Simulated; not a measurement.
A geometry optimisation was started from the structure below. Formaldehyde (intended: SMILES C=O), bond C1-H3 stretched by 0.9 A.

```xyz
4

C      0.1590     0.1583     0.0017
O      1.3262    -0.0860     0.0077
H     -1.2522    -1.2623    -0.0170
H     -0.2329     1.1899     0.0076
```
Charge 0, spin multiplicity 1.

Calculation: frozen-core CCSD(T)/def2-TZVP, restricted.

After 10 energy evaluations the energy has fallen by 64.6 kcal/mol and the intended bonds are there. Against the start: Newly counted as bonds: C1–H3 (2.00 → 1.11 Å). The end point (C2v): minimum.

Final geometry:
Distances (Å): C1–O2 1.209, C1–H3 1.106, C1–H4 1.106; angles (°): O2–C1–H3 121.8, O2–C1–H4 121.8, H3–C1–H4 116.3.

Bonds are judged by distance (1.2 times the sum of covalent radii, 1.32 for bridging hydrogen, 1.5 where pieces are held stiffly; atoms across a flat four-ring of two O, N, S or halogen bridges, and doubly bridged s-block atoms, are not joined).

The first relaxation and Hessian took roughly 2.0 core-minutes.
